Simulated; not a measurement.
System: hcp Zn. Method: r²SCAN (plane waves, PAW).

Numerical settings: plane-wave cutoff 600 eV, 30×30×14 k mesh (along the axes of the cell as run), Fermi–Dirac smearing of a width set by the program, scalar-relativistic PAW data made under PBE.

Computed at the level's own relaxed cell.

Hill averages of the elastic tensor: K = 79.6 GPa, G = 52.7 GPa. Volume 14.470 Å³/atom, mean atomic mass 65.409 u.

Q: Work out the density, the sound velocities of a polycrystal and the elastic Debye temperature, and Pugh's ratio at this level.

A: ρ = 1.66054 × 65.409/14.470 = 7.506 g/cm³. v_l = √[(K + 4G/3)/ρ] = 4.468 km/s and v_t = √(G/ρ) = 2.650 km/s. The mean follows from 3/v_m³ = 1/v_l³ + 2/v_t³: v_m = 2.935 km/s. Θ_D = (ħ/k_B) v_m (6π²/V)^(1/3) = 76.38 K Å s/km × 2.935 × 1.5995 Å⁻¹ = 359 K, counting all atoms of the cell. K/G = 1.51, to be set beside Pugh's rough bound of 1.75 between brittle and ductile metals.
